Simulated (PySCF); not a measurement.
Isomers of [C4H6O]+ (charge +1 and doublet state). Computed with PBE0-D3(BJ)/def2-SVP geometry optimisation, gas phase (PySCF 2.14.0). Energies are electronic, without zero-point or thermal terms, for one conformer each. No frequencies were run at this level. Point groups hold within 0.08 Å. The open-shell SCF solutions weren't tested for stability.

Question: Order them by energy at this level, lowest first, and give relative energies in kJ/mol.
A. `[CH+:1]=[C:2][CH2:3][CH2:4][OH:5]` (charge +1 and doublet state) with C2–C3–C4–O5 -176°, C3–C4–O5–H -91°
B. `C1(=[O+])CCC1` [radical]

Answer: B (0.0), A (175.2).

As drawn, the lower has a four-membered ring, which the higher lacks; the higher has an O–H bond, which the lower lacks.

| SMILES | E (Eh) | E rel (kJ/mol) | dipole about centre of mass (D) | point group | A, B, C (MHz) | ⟨S²⟩ |
| --- | --- | --- | --- | --- | --- | --- |
| [O+]=C1CCC1 | -230.46112 | 0.0 | 1.93 | C2v | 11517, 4608, 3521 | 0.758 |
| [CH+]=[C]CCO | -230.39440 | 175.2 | 1.97 | – | 23048, 2296, 2162 | 0.763 |

Q: How do the relative energies change in single points at B3LYP/IGLO-III on C O, pcH-1 on H (no added dispersion term) on the same geometries?

A: 
```json
{"SMILES": "[O+]=C1CCC1", "PBE0-D3(BJ)/def2-SVP (kJ/mol)": "0.0", "B3LYP/IGLO-III on C O, pcH-1 on H (kJ/mol)": "0.0", "shift": "0.0"}
{"SMILES": "[CH+]=[C]CCO", "PBE0-D3(BJ)/def2-SVP (kJ/mol)": "175.2", "B3LYP/IGLO-III on C O, pcH-1 on H (kJ/mol)": "131.3", "shift": "-43.9"}
```

Each column counts from its own lowest isomer. The order is unchanged; the largest shift is 43.9 kJ/mol.

Run times: 4 timed runs behind this (inputs of 11 atoms) took 27 s to 2.2 min of wall time each, on one thread (processor not recorded).
